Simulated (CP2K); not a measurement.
# C2H4FNO (SMILES O/C=N/CF) at PM3

Aim: the vertical singlet–triplet gap of C2H4FNO at PM3, from 2 runs. 

Program for the calculation: CP2K 2026.2.

3 further runs of the same task are left out: 1 that didn't finish, 2 set aside as unsound or not needed.

## 1. The structure to begin with

C2H4FNO: 9 atoms, total charge 0, spin state singlet. SMILES: `O/C=N/CF`. Geometry: relaxed at GFN2-xTB. This is one conformer, not always the lowest.

Bond lengths: O1–C2 1.323 Å, C2–N3 1.260 Å, N3–C4 1.405 Å, C4–F5 1.385 Å, O1–H6 0.969 Å, C2–H7 1.091 Å, C4–H8 1.098 Å, C4–H9 1.098 Å. Some angles: O1–C2–N3 121.4°, C2–N3–C4 123.1°, N3–C4–F5 114.8°, O1–C2–H7 112.3°, N3–C2–H7 126.3°, C2–O1–H6 109.3°, N3–C4–H8 109.4°, N3–C4–H9 109.5°, F5–C4–H8 106.6°, F5–C4–H9 106.7°.

## 2. A single-point energy at PM3

molecule.pdb reads:

```
HETATM    1 O    MOL A   1      -1.999   0.046   1.036  1.00  0.00           O
HETATM    2 C    MOL A   1      -0.716  -0.083   0.740  1.00  0.00           C
HETATM    3 N    MOL A   1      -0.281   0.160  -0.417  1.00  0.00           N
HETATM    4 C    MOL A   1       1.073   0.034  -0.771  1.00  0.00           C
HETATM    5 F    MOL A   1       1.907  -0.375   0.256  1.00  0.00           F
HETATM    6 H    MOL A   1      -2.482   0.335   0.247  1.00  0.00           H
HETATM    7 H    MOL A   1      -0.125  -0.411   1.597  1.00  0.00           H
HETATM    8 H    MOL A   1       1.172  -0.711  -1.571  1.00  0.00           H
HETATM    9 H    MOL A   1       1.452   1.004  -1.118  1.00  0.00           H
END
```

run.inp reads:

```
&global
 project_name run
 run_type ENERGY
 print_level MEDIUM
&end

&force_eval
 method Quickstep
 &dft
  &qs
   method PM3
   eps_default 1.0E-10
   &se
    &coulomb
     cutoff [angstrom] 50
     rc_range [angstrom] 0
    &end
    &exchange
     cutoff [angstrom] 50
     rc_range [angstrom] 0
    &end
   &end
  &end
  &poisson
   periodic NONE
   poisson_solver ANALYTIC
  &end
  &scf
   scf_guess ATOMIC
   eps_scf 1.0E-06
   max_scf 80
   &diagonalization
    algorithm STANDARD
   &end
   &mixing
    method DIRECT_P_MIXING
    alpha 0.4
   &end
  &end
  &print
   &moments
    periodic F
    reference COM
    max_moment 1
   &end
   &mo ON
    energies T
    occupation_numbers T
    ndigits 6
    &each
     qs_scf 0
    &end
    add_last NUMERIC
   &end
   &hirshfeld OFF
   &end
  &end
 &end
 &subsys
  &cell
   abc 12.4 9.7 11.2
   periodic NONE
  &end
  &topology
   coord_file_name molecule.pdb
   coord_file_format PDB
   conn_file_format OFF
   &center_coordinates
   &end
  &end
 &end
&end
```

Run with:

```console
$ OMP_NUM_THREADS=1 cp2k.psmp -i run.inp > run.out 2>&1
```

Output, cut to the lines that bear on the results:

```text
CP2K| version string:                                       CP2K version 2026.2
[...]
 GLOBAL| Method name                                                        CP2K
[...]
 GLOBAL| Run type                                                         ENERGY
[...]
                             - Atoms:                                          9
[...]
                             - Spherical basis functions:                     24
[...]
 Number of electrons:                                                         30
[...]
     1 P_Mix/Diag. 0.40E+00    0.0     0.79201863       -37.1022371798 -3.71E+01
[...]
    17 DIIS/Diag.  0.28E-06    0.0     0.00000097       -43.9059853707 -7.65E-12
  *** SCF run converged in    17 steps ***
  Core-core repulsion energy [eV]:                           2244.51723283461388
  Core Hamiltonian energy [eV]:                             -1968.63047998267734
  Two-electron integral energy [eV]:                        -2941.25874875148202
  Electronic energy [eV]:                                   -3439.25985435841812
  Total energy [eV]:                                        -1194.74262152380447
  Atomic reference energy [eV]:                              1191.38669062772692
  Heat of formation [kcal/mol]:                               -77.38961108110568
[...]
 SE_DIPOLE| Moment [Debye]          0.24450888      -0.12340029       0.35219628
 SE_DIPOLE| Derivative [a.u.]       0.00000000       0.00000000       0.00000000
 ENERGY| Total FORCE_EVAL ( QS ) energy [hartree]            -43.905985370749299
[...]
```

Run time: 0.99 s. Hardware: 1 thread of Intel Xeon 6975P-C (Granite Rapids), shared host; peak memory 0.18 GiB.

## 3. The triplet at the same level

molecule.pdb is that of step 2.

mol.inp reads:

```
&GLOBAL
    PROJECT_NAME mol
    RUN_TYPE ENERGY
    PRINT_LEVEL MEDIUM
&END

&FORCE_EVAL
    METHOD Quickstep
    &DFT
        MULTIPLICITY 3
        LSD T
        &QS
            METHOD PM3
            EPS_DEFAULT 1.0E-10
            &SE
                &COULOMB
                    CUTOFF [angstrom] 50
                    RC_RANGE [angstrom] 0
                &END
                &EXCHANGE
                    CUTOFF [angstrom] 50
                    RC_RANGE [angstrom] 0
                &END
            &END
        &END
        &POISSON
            PERIODIC NONE
            POISSON_SOLVER ANALYTIC
        &END
        &SCF
            SCF_GUESS ATOMIC
            EPS_SCF 1.0E-06
            MAX_SCF 50
            &OT
                MINIMIZER CG
                PRECONDITIONER FULL_ALL
            &END
            &OUTER_SCF
                EPS_SCF 1.0E-06
                MAX_SCF 5
            &END
        &END
        &PRINT
            &MOMENTS
                PERIODIC F
                REFERENCE COM
                MAX_MOMENT 1
            &END
            &MO_CUBES
                NLUMO 5
                NHOMO -1
                WRITE_CUBE F
            &END
            &HIRSHFELD OFF
            &END
        &END
    &END
    &SUBSYS
        &CELL
            ABC 12.4 9.7 11.2
            PERIODIC NONE
        &END
        &TOPOLOGY
            COORD_FILE_NAME molecule.pdb
            COORD_FILE_FORMAT PDB
            CONN_FILE_FORMAT OFF
            &CENTER_COORDINATES
            &END
        &END
    &END
&END
```

Run with:

```console
$ OMP_NUM_THREADS=1 cp2k.psmp -i mol.inp > mol.out 2>&1
```

Output, cut to the lines that bear on the results:

```text
CP2K| version string:                                       CP2K version 2026.2
[...]
 GLOBAL| Method name                                                        CP2K
[...]
 GLOBAL| Run type                                                         ENERGY
[...]
                             - Atoms:                                          9
[...]
                             - Spherical basis functions:                     24
[...]
 Number of electrons:                                                         16
[...]
     1 OT CG       0.15E+00    0.0     0.20639832       -38.2412793207 -3.82E+01
[...]
    11 OT CG       0.10E+01    0.0     0.00000050       -43.7972407409 -1.05E-09
  *** SCF run converged in    11 steps ***
  Core-core repulsion energy [eV]:                           2244.51723283461388
  Core Hamiltonian energy [eV]:                             -1959.64030501137017
  Two-electron integral energy [eV]:                        -2953.32091496268276
  Electronic energy [eV]:                                   -3436.30076249271133
  Total energy [eV]:                                        -1191.78352965809768
  Atomic reference energy [eV]:                              1191.38669062772692
  Heat of formation [kcal/mol]:                                -9.15132616648754
[...]
 SE_DIPOLE| Moment [Debye]          0.04628521      -0.35456280       1.32620418
 SE_DIPOLE| Derivative [a.u.]       0.00000000       0.00000000       0.00000000
 *** WARNING in qs_scf_post_se.F:140 :: Printing of MO cube files not ***
 *** implemented for Semi-Empirical method.                           ***
 ENERGY| Total FORCE_EVAL ( QS ) energy [hartree]            -43.797240740880220
[...]
```

Wall time 2.4 s (1 thread of Intel Xeon 6975P-C (Granite Rapids), shared host); peak memory 0.19 GiB.

## 4. Results

Level: PM3.

| quantity | value |
| --- | --- |
| singlet: total energy | -43.90599 Eh |
| singlet: dipole moment | 0.45 D |
| singlet: HOMO energy | -10.46 eV |
| singlet: heat of formation | -77.4 kcal/mol |
| triplet: total energy | -43.79724 Eh |
| triplet: dipole moment | 1.37 D |
| triplet: heat of formation | -9.2 kcal/mol |
| vertical energy of the triplet above the singlet | 2.959 eV |

What this shows: At this shape the triplet lies 2.96 eV (68 kcal/mol) above the singlet.
